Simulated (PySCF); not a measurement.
Mapped SMILES: `[CH3:1][CH2:2][CH2:3][N+:4](=[O:5])[O-:6]` (H(Xn): hydrogen on atom n).

GIAO shifts from PySCF 2.14.0 with density-fitted response routines on PBE0-D3(BJ)/def2-TZVP geometries (one conformer, non-relativistic, equivalent nuclei averaged), against TMS at the same level and in the same medium; PCM means IEF-PCM chloroform.

Measured (solution, not stated per compound (mostly CDCl3 or CCl4); Pretsch, Buehlmann, Badertscher, Structure Determination of Organic Compounds, 4th ed. (2009)): C3 77.4, C2 21.2, C1 10.8, H(C3) 4.28, H(C2) 2.01, H(C1) 1.03 ppm.

**Question.** Which unscaled values do B97-2/pcSseg-2, gas; WP04/pcSseg-2, PCM; wB97X-D/pcSseg-2, PCM give, and how close are they?

**Answer.** 
```tsv
atoms	measured	B97-2/pcSseg-2, gas	WP04/pcSseg-2, PCM	wB97X-D/pcSseg-2, PCM
C3	77.4	80.9	87.4	85.4
C2	21.2	25.8	29.5	26.0
C1	10.8	13.1	14.9	12.9
H(C3)	4.28	4.19	4.43	4.41
H(C2)	2.01	2.01	2.09	2.06
H(C1)	1.03	0.94	0.95	0.92
```

Mean absolute error for 13C: B97-2/pcSseg-2, gas 3.5, WP04/pcSseg-2, PCM 7.5, wB97X-D/pcSseg-2, PCM 5.0 ppm.

Mean absolute error for 1H: B97-2/pcSseg-2, gas 0.06, WP04/pcSseg-2, PCM 0.10, wB97X-D/pcSseg-2, PCM 0.10 ppm.

Wall times with 13 atoms in the input: B97-2/pcSseg-2 NMR shielding, 38 s; WP04/pcSseg-2 NMR shielding, 40 s; wB97X-D/pcSseg-2 NMR shielding, 52 s. They ran on one thread of Arm Neoverse V1. Each time covers all that its run computed. The hosts were shared, so the times are rough.
